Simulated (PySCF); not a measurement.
Species: N-methylpropionamide, C4H9NO.
Numbering: `[CH3:1][CH2:2][C:3](=[O:4])[NH:5][CH3:6]` (hydrogens: H7, H8, H9 on C1; H10, H11 on C2; H12 on N5; H13, H14, H15 on C6)

The same species was optimised twice, with GFN2-xTB and with PBE0-D3(BJ)/def2-SVP (PySCF), and the same property calculations (PySCF, gas phase) were run on both structures.

```json
{"coordinate": "C1–C2 (Å)", "GFN2-xTB": "1.522", "PBE0-D3(BJ)/def2-SVP": "1.515", "change": "-0.007"}
{"coordinate": "C3=O4 (Å)", "GFN2-xTB": "1.211", "PBE0-D3(BJ)/def2-SVP": "1.216", "change": "+0.005"}
{"coordinate": "C3–N5 (Å)", "GFN2-xTB": "1.356", "PBE0-D3(BJ)/def2-SVP": "1.360", "change": "+0.004"}
{"coordinate": "N5–C6 (Å)", "GFN2-xTB": "1.442", "PBE0-D3(BJ)/def2-SVP": "1.440", "change": "-0.002"}
{"coordinate": "C2–C3 (Å)", "GFN2-xTB": "1.523", "PBE0-D3(BJ)/def2-SVP": "1.521", "change": "-0.002"}
{"coordinate": "C2–C3–N5 (°)", "GFN2-xTB": "113.2", "PBE0-D3(BJ)/def2-SVP": "115.2", "change": "+2.0"}
{"coordinate": "C3–N5–C6 (°)", "GFN2-xTB": "122.6", "PBE0-D3(BJ)/def2-SVP": "121.0", "change": "-1.6"}
{"coordinate": "C2–C3–O4 (°)", "GFN2-xTB": "124.1", "PBE0-D3(BJ)/def2-SVP": "123.0", "change": "-1.1"}
{"coordinate": "C1–C2–C3 (°)", "GFN2-xTB": "111.4", "PBE0-D3(BJ)/def2-SVP": "112.5", "change": "+1.1"}
{"coordinate": "O4–C3–N5 (°)", "GFN2-xTB": "122.7", "PBE0-D3(BJ)/def2-SVP": "121.8", "change": "-0.9"}
{"coordinate": "C1–C2–C3–O4 (°)", "GFN2-xTB": "0", "PBE0-D3(BJ)/def2-SVP": "-8", "change": "-8"}
{"coordinate": "C2–C3–N5–C6 (°)", "GFN2-xTB": "180", "PBE0-D3(BJ)/def2-SVP": "179", "change": "-1"}
```

Rotational constants: A = 9331, B = 2082, C = 1758 MHz (GFN2-xTB) against A = 9364, B = 2075, C = 1757 MHz (PBE0-D3(BJ)/def2-SVP). Atoms that the bonding makes alike are paired by their places after alignment.

On the GFN2-xTB structure: HOMO (eV) -7.25 [PBE0/pcSseg-1]; LUMO (eV) 1.03 [PBE0/pcSseg-1]; dipole (D) 3.68 [PBE0/pcSseg-1]; GIAO shielding of C1 (ppm) 176.5 [PBE0/pcSseg-1]; GIAO shielding of C2 (ppm) 156.2 [PBE0/pcSseg-1]; GIAO shielding of C3 (ppm) 14.7 [PBE0/pcSseg-1]; GIAO shielding of O4 (ppm) -60.7 [PBE0/pcSseg-1]; GIAO shielding of N5 (ppm) 148.9 [PBE0/pcSseg-1]; GIAO shielding of C6 (ppm) 160.7 [PBE0/pcSseg-1].

**Question.** What do these properties become on the PBE0-D3(BJ)/def2-SVP structure?

**Answer.** 
| property | level | on GFN2-xTB | on PBE0-D3(BJ)/def2-SVP | change |
| --- | --- | --- | --- | --- |
| HOMO (eV) | PBE0/pcSseg-1 | -7.25 | -7.20 | +0.05 |
| LUMO (eV) | PBE0/pcSseg-1 | 1.03 | 0.94 | -0.09 |
| dipole (D) | PBE0/pcSseg-1 | 3.68 | 3.75 | +0.07 |
| energy, GFN2-xTB geometry as zero (kcal/mol) | PBE0/pcSseg-1 | 0.0 | 0.2 | +0.2 |
| GIAO shielding of C1 (ppm) | PBE0/pcSseg-1 | 176.5 | 174.8 | -1.7 |
| GIAO shielding of C2 (ppm) | PBE0/pcSseg-1 | 156.2 | 155.6 | -0.6 |
| GIAO shielding of C3 (ppm) | PBE0/pcSseg-1 | 14.7 | 10.9 | -3.8 |
| GIAO shielding of O4 (ppm) | PBE0/pcSseg-1 | -60.7 | -93.2 | -32.5 |
| GIAO shielding of N5 (ppm) | PBE0/pcSseg-1 | 148.9 | 151.5 | +2.6 |
| GIAO shielding of C6 (ppm) | PBE0/pcSseg-1 | 160.7 | 156.6 | -4.1 |

The heavy atoms differ by 0.054 Å rms after alignment. Among the bonds compared C1–C2 changes most (-0.007 Å). Changes are differences of the printed values. Neither structure is proved a minimum here.

The values belong to the conformer `[CH3:1][CH2:2][C:3](=[O:4])[NH:5][CH3:6]`: C1–C2–C3–O4 -8°, C2–C3–N5–C6 179°.

Wall time of the runs with 15 atoms in the input: PBE0/pcSseg-1 NMR shielding (2 runs), 14 to 16 s each; PBE0-D3(BJ)/def2-SVP geometry optimisation, 44 s. They ran on one thread of Intel Xeon Platinum 8488C (where recorded). The times give a sense of scale, and aren't a controlled comparison. Some hosts were shared, so the times are rough.
